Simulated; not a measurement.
Born–Oppenheimer molecular dynamics of C₂H₄FNO (9 atoms, charge 0, multiplicity 1). It starts from a relaxed structure.

Method: UKS B3LYP/STO-3G.

```
ensemble                      : NVE (Milne-controlled integrator)
time step                     : 0.25 fs
steps asked                   : 400
starting velocities drawn for : 300 K
seed                          : 661031
```

Frames 0.25 fs apart, positions in Å, forces in eV/Å.

Velocities at 95 fs (Å/ps):

```
O -0.07 -0.35 -0.36
C -0.19 1.83 3.36
N -0.90 -0.81 1.03
C 2.54 2.96 -3.45
F -0.12 -1.20 -0.07
H 10.66 12.72 -3.90
H -16.56 -14.30 3.89
H -2.95 -10.88 -3.65
H -3.24 -5.16 -2.58
```

```xyz
9
Properties=species:S:1:pos:R:3:forces:R:3 time_fs=95 energy_less_start_eV=0.191 T=89
O -1.674 0.182 1.198 -0.30 -0.03 0.24
C -0.508 0.616 1.125 -0.60 0.76 0.61
N 0.527 0.097 0.318 2.09 0.47 -0.79
C 0.267 -0.692 -0.904 -0.51 -0.03 -1.01
F -0.141 0.142 -2.014 0.14 -0.96 1.14
H -0.026 1.480 1.681 -0.66 -0.15 0.31
H 1.255 0.846 0.183 0.15 -0.42 -0.07
H -0.508 -1.427 -0.554 -0.17 0.14 -0.70
H 1.188 -1.261 -1.216 -0.15 0.22 0.26
9
Properties=species:S:1:pos:R:3:forces:R:3 time_fs=95.25 energy_less_start_eV=0.192 T=87
O -1.674 0.182 1.198 -0.28 -0.01 0.26
C -0.508 0.617 1.126 -0.57 0.78 0.61
N 0.527 0.096 0.318 1.92 0.32 -0.77
C 0.267 -0.691 -0.905 -0.61 -0.14 -0.94
F -0.141 0.142 -2.014 0.14 -0.94 1.12
H -0.024 1.483 1.680 -0.70 -0.20 0.29
H 1.251 0.842 0.184 0.33 -0.25 -0.10
H -0.509 -1.430 -0.555 -0.10 0.22 -0.72
H 1.188 -1.262 -1.216 -0.12 0.23 0.26
9
Properties=species:S:1:pos:R:3:forces:R:3 time_fs=95.5 energy_less_start_eV=0.194 T=85
O -1.674 0.182 1.198 -0.27 0.01 0.27
C -0.509 0.617 1.127 -0.53 0.79 0.59
N 0.527 0.096 0.318 1.73 0.15 -0.74
C 0.268 -0.690 -0.906 -0.70 -0.24 -0.87
F -0.141 0.142 -2.014 0.14 -0.92 1.10
H -0.022 1.486 1.679 -0.74 -0.25 0.26
H 1.247 0.839 0.185 0.51 -0.07 -0.13
H -0.510 -1.432 -0.556 -0.03 0.29 -0.74
H 1.187 -1.263 -1.216 -0.10 0.24 0.25
9
Properties=species:S:1:pos:R:3:forces:R:3 time_fs=95.75 energy_less_start_eV=0.197 T=82
O -1.674 0.182 1.198 -0.25 0.02 0.29
C -0.509 0.618 1.128 -0.50 0.80 0.57
N 0.527 0.096 0.318 1.54 -0.01 -0.71
C 0.269 -0.689 -0.907 -0.79 -0.33 -0.80
F -0.141 0.141 -2.014 0.14 -0.89 1.07
H -0.020 1.488 1.679 -0.77 -0.30 0.24
H 1.244 0.835 0.186 0.69 0.11 -0.16
H -0.511 -1.435 -0.558 0.03 0.36 -0.75
H 1.186 -1.264 -1.217 -0.07 0.24 0.24
9
Properties=species:S:1:pos:R:3:forces:R:3 time_fs=96 energy_less_start_eV=0.200 T=79
O -1.674 0.182 1.198 -0.24 0.04 0.30
C -0.509 0.618 1.129 -0.47 0.80 0.54
N 0.527 0.096 0.319 1.34 -0.17 -0.67
C 0.269 -0.689 -0.908 -0.88 -0.41 -0.73
F -0.141 0.141 -2.014 0.13 -0.87 1.04
H -0.019 1.491 1.678 -0.80 -0.34 0.23
H 1.241 0.831 0.187 0.86 0.28 -0.18
H -0.512 -1.437 -0.561 0.08 0.42 -0.76
H 1.185 -1.265 -1.217 -0.03 0.24 0.23
9
Properties=species:S:1:pos:R:3:forces:R:3 time_fs=96.25 energy_less_start_eV=0.202 T=76
O -1.674 0.182 1.198 -0.23 0.05 0.31
C -0.509 0.619 1.129 -0.44 0.80 0.51
N 0.527 0.096 0.319 1.15 -0.32 -0.64
C 0.270 -0.688 -0.909 -0.96 -0.49 -0.66
F -0.141 0.140 -2.014 0.13 -0.83 1.01
H -0.018 1.494 1.678 -0.82 -0.37 0.22
H 1.238 0.827 0.187 1.03 0.44 -0.21
H -0.512 -1.438 -0.564 0.13 0.48 -0.76
H 1.183 -1.266 -1.217 0.00 0.24 0.22
9
Properties=species:S:1:pos:R:3:forces:R:3 time_fs=96.5 energy_less_start_eV=0.204 T=74
O -1.674 0.182 1.198 -0.22 0.07 0.32
C -0.509 0.620 1.131 -0.41 0.78 0.47
N 0.527 0.095 0.319 0.98 -0.45 -0.60
C 0.270 -0.687 -0.910 -1.03 -0.55 -0.60
F -0.141 0.140 -2.014 0.13 -0.80 0.98
H -0.018 1.496 1.678 -0.83 -0.39 0.21
H 1.236 0.824 0.188 1.17 0.59 -0.23
H -0.513 -1.440 -0.567 0.16 0.52 -0.76
H 1.183 -1.266 -1.217 0.04 0.24 0.20
9
Properties=species:S:1:pos:R:3:forces:R:3 time_fs=96.75 energy_less_start_eV=0.205 T=74
O -1.674 0.182 1.198 -0.21 0.08 0.33
C -0.509 0.620 1.131 -0.38 0.76 0.43
N 0.527 0.095 0.319 0.83 -0.56 -0.56
C 0.270 -0.687 -0.911 -1.09 -0.59 -0.54
F -0.141 0.139 -2.014 0.13 -0.77 0.94
H -0.018 1.498 1.678 -0.83 -0.41 0.20
H 1.235 0.821 0.188 1.29 0.71 -0.24
H -0.514 -1.441 -0.571 0.19 0.55 -0.75
H 1.181 -1.267 -1.216 0.08 0.23 0.19
9
Properties=species:S:1:pos:R:3:forces:R:3 time_fs=97 energy_less_start_eV=0.203 T=76
O -1.674 0.182 1.198 -0.20 0.09 0.34
C -0.510 0.621 1.133 -0.36 0.73 0.38
N 0.527 0.095 0.319 0.70 -0.63 -0.52
C 0.271 -0.686 -0.913 -1.14 -0.63 -0.48
F -0.141 0.139 -2.013 0.13 -0.73 0.90
H -0.019 1.500 1.678 -0.83 -0.42 0.20
H 1.234 0.818 0.188 1.37 0.80 -0.26
H -0.514 -1.442 -0.575 0.21 0.57 -0.73
H 1.181 -1.267 -1.216 0.12 0.22 0.17
9
Properties=species:S:1:pos:R:3:forces:R:3 time_fs=97.25 energy_less_start_eV=0.199 T=80
O -1.674 0.182 1.198 -0.19 0.10 0.35
C -0.510 0.622 1.134 -0.34 0.69 0.32
N 0.528 0.095 0.319 0.61 -0.68 -0.49
C 0.271 -0.685 -0.914 -1.17 -0.66 -0.42
F -0.141 0.138 -2.013 0.12 -0.69 0.85
H -0.021 1.501 1.678 -0.82 -0.42 0.20
H 1.234 0.816 0.188 1.42 0.85 -0.26
H -0.515 -1.443 -0.580 0.21 0.59 -0.71
H 1.180 -1.267 -1.216 0.16 0.21 0.15
9
Properties=species:S:1:pos:R:3:forces:R:3 time_fs=97.5 energy_less_start_eV=0.193 T=87
O -1.675 0.182 1.198 -0.18 0.10 0.35
C -0.510 0.623 1.135 -0.33 0.65 0.26
N 0.528 0.094 0.319 0.55 -0.68 -0.46
C 0.271 -0.685 -0.915 -1.20 -0.67 -0.38
F -0.141 0.138 -2.013 0.12 -0.65 0.81
H -0.022 1.502 1.678 -0.80 -0.41 0.21
H 1.235 0.815 0.188 1.43 0.87 -0.26
H -0.515 -1.443 -0.585 0.21 0.59 -0.68
H 1.179 -1.267 -1.215 0.19 0.20 0.14
9
Properties=species:S:1:pos:R:3:forces:R:3 time_fs=97.75 energy_less_start_eV=0.184 T=96
O -1.675 0.181 1.198 -0.18 0.11 0.36
C -0.510 0.624 1.136 -0.32 0.59 0.20
N 0.528 0.094 0.319 0.53 -0.65 -0.43
C 0.271 -0.684 -0.916 -1.21 -0.67 -0.33
F -0.141 0.137 -2.013 0.11 -0.60 0.76
H -0.025 1.504 1.679 -0.78 -0.39 0.22
H 1.237 0.813 0.188 1.41 0.85 -0.25
H -0.515 -1.443 -0.591 0.20 0.57 -0.64
H 1.178 -1.267 -1.214 0.23 0.18 0.12
```

Of the whole run (100 fs, mean temperature of the second half 150 K): The conserved energy stayed within 0.0014 meV per atom of its start (net change -0.00011 meV per atom), so the integration is sound. Over the second half the temperature averaged 0.50 of the 300 K drawn at the start: a run that starts near a minimum puts about half its kinetic energy into the potential. A run of 0.1 ps of so small a system gives no equilibrium averages. Limits of this set-up: minimal basis.

Run time: 13 min on 1 thread of AMD EPYC 7R43 64-Core Processor (Zen 3) (shared host), peak memory 0.14 GiB.
